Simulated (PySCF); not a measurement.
```xyz
12

C     -1.8688    -0.6488     0.2440
C     -0.6204    -0.7138    -0.1964
C      0.2401     0.4605    -0.5236
C      1.5125     0.5015     0.3151
H     -2.4398    -1.5414     0.4717
H     -2.3666     0.3053     0.3902
H     -0.1573    -1.6917    -0.3249
H      0.5152     0.4179    -1.5847
H     -0.3330     1.3823    -0.3856
H      1.2750     0.5865     1.3779
H      2.1409     1.3506     0.0373
H      2.1022    -0.4089     0.1790
```

Charge 0, multiplicity 1.

Question: Give the Mulliken and meta-Löwdin atomic charges from M06-2X/def2-TZVP // PBE0-D3(BJ)/def2-TZVP run with PySCF 2.14.0.

Answer: 
```
atom  Mulliken (e)  meta-Löwdin (e)
----  ------------  ---------------
C1           -0.31            -0.27
C2           -0.09            -0.09
C3           -0.24            -0.19
C4           -0.41            -0.33
H5            0.13             0.12
H6            0.12             0.11
H7            0.13             0.11
H8            0.14             0.11
H9            0.13             0.10
H10           0.14             0.11
H11           0.14             0.11
H12           0.14             0.11
```
